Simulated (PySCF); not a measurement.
All of these have the formula C5H10O. The calculation used PySCF, TDDFT CAM-B3LYP/def2-SVPD, vertical, gas phase, core orbitals frozen in the response. Geometries: GFN2-xTB; one conformer of each isolated species. Triplets are in the Tamm–Dancoff approximation. 'Strongest' means the level of largest summed f among the lowest 8 singlets; it needn't be the same kind of state in each.

**Question.** Rank by computed lowest singlet excitation energy, lowest first.
A. `C=COC(C)C`
B. `CCCCC=O`
C. `C1CCOCC1`
D. `C=C[C@H](C)OC`
E. `OCC1CCC1`

**Answer.** B (4.39 eV), A (6.57 eV), D (6.78 eV), E (7.01 eV), C (7.21 eV).

```json
{"SMILES": "CCCCC=O", "S1 (eV)": "4.39", "first f ≥ 0.01 (nm)": "172", "α (au)": "64.3", "T1 (eV)": "3.78", "f (strongest)": "0.06", "S1 mainly": "H→L (97%)"}
{"SMILES": "C=COC(C)C", "S1 (eV)": "6.57", "first f ≥ 0.01 (nm)": "189", "α (au)": "66.4", "T1 (eV)": "4.45", "f (strongest)": "0.13", "S1 mainly": "H→L (71%)"}
{"SMILES": "C=C[C@H](C)OC", "S1 (eV)": "6.78", "first f ≥ 0.01 (nm)": "166", "α (au)": "67.0", "T1 (eV)": "4.52", "f (strongest)": "0.23", "S1 mainly": "H→L (86%)"}
{"SMILES": "OCC1CCC1", "S1 (eV)": "7.01", "first f ≥ 0.01 (nm)": "154", "α (au)": "62.3", "T1 (eV)": "6.70", "f (strongest)": "0.04", "S1 mainly": "H→L (75%)"}
{"SMILES": "C1CCOCC1", "S1 (eV)": "7.21", "first f ≥ 0.01 (nm)": "160", "α (au)": "61.8", "T1 (eV)": "7.04", "f (strongest)": "0.06", "S1 mainly": "H→L (82%)"}
```

H and L stand for HOMO and LUMO.

Mean S1 by what the SMILES shows (count): single bonds only 7.11 eV (2); a double or triple bond but no aromatic ring 5.91 eV (3).

- `CCCCC=O`: S1 has the pattern of n→π* at C=O.
- `C=COC(C)C`: Löwdin shares by element: HOMO carbon 58% or more, oxygen 26% (atoms not listed hold the other 16%); LUMO carbon 39% or more, hydrogen 8% or more (atoms not listed hold the other 53%).
- `C=C[C@H](C)OC`: Löwdin shares by element: HOMO oxygen 55%, carbon 25% or more (atoms not listed hold the other 20%); LUMO carbon 64% or more, hydrogen 14% or more (atoms not listed hold the other 22%).
- `OCC1CCC1`: Löwdin shares by element: HOMO oxygen 52%, carbon 31% or more (atoms not listed hold the other 17%); LUMO hydrogen 25% or more, oxygen 21%, carbon 13% or more (atoms not listed hold the other 40%).
- `C1CCOCC1`: Löwdin shares by element: HOMO oxygen 52%, carbon 26% or more (atoms not listed hold the other 22%); LUMO carbon 38% or more (atoms not listed hold the other 62%).

Timing: 5 timed runs behind this (TDDFT CAM-B3LYP/def2-SVPD; inputs of 16 atoms) took 26 to 40 s of wall time each (median 36 s), on one thread (processor not recorded).
